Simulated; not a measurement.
Trial structure: SiF4, start shape: square pyramidal cap; pre-relaxed with B3LYP (VWN5)/def2-TZVP. The geometry shown is the pre-relaxed one.

```xyz
5

Si     0.0000     0.0000     0.0000
F      1.6057     0.0000     0.0000
F      0.0000     1.6057     0.0000
F     -1.6057     0.0000     0.0000
F      0.0000    -1.6057     0.0000
```
Charge 0, spin multiplicity 1.

Method: frozen-core MP2/def2-TZVP, restricted.

After 3 energy evaluations the energy has fallen by 0.06 kJ/mol and the intended bonds are there, in a shape that is square planar. The end point (D4h): first-order saddle, 231i cm⁻¹. The lowest imaginary mode moves mainly F2, F3, F4, F5. The symmetry of the start probably held the run here.
Followed downhill from there, the structure relaxes by a further 276.1 kJ/mol and now the bonds are those of the previous point, in a shape that is tetrahedral (now against before: sorted bond angles differing by up to 71°). The end point (Td): minimum.

Final distances Si1–F2 1.566 Å, Si1–F3 1.566 Å, Si1–F4 1.566 Å, Si1–F5 1.566 Å; angles at Si1 109, 109, 109, 109, 109, 109°.

Bonds are judged by distance (1.2 times the sum of covalent radii, 1.32 for bridging hydrogen, 1.5 where pieces are held stiffly; atoms across a flat four-ring of two O, N, S or halogen bridges, and doubly bridged s-block atoms, are not joined).
